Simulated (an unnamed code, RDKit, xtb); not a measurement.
Molecule: tetrafluoromethane, CF$_{4}$ (charge 0, singlet). SMILES: FC(F)(F)F

Atoms: C1, F2, F3, F4, F5. Bonds: C1-F2, C1-F3, C1-F4, C1-F5.

Optimised bond lengths (Å) and angles (degrees) at several levels: GFN-FF with xtb; MMFF94 with RDKit; UFF with RDKit; GFN1-xTB with xtb; GFN2-xTB with xtb; B3LYP-D3(BJ)/def2-TZVP with the unnamed code.

| coordinate | GFN-FF | MMFF94 | UFF | GFN1-xTB | GFN2-xTB | B3LYP-D3(BJ)/def2-TZVP |
|---|---|---|---|---|---|---|
| C1-F2 | 1.340 | 1.344 | 1.382 | 1.317 | 1.314 | 1.326 |
| F2-C1-F3 | 109.5 | 109.5 | 109.5 | 109.5 | 109.5 | 109.5 |
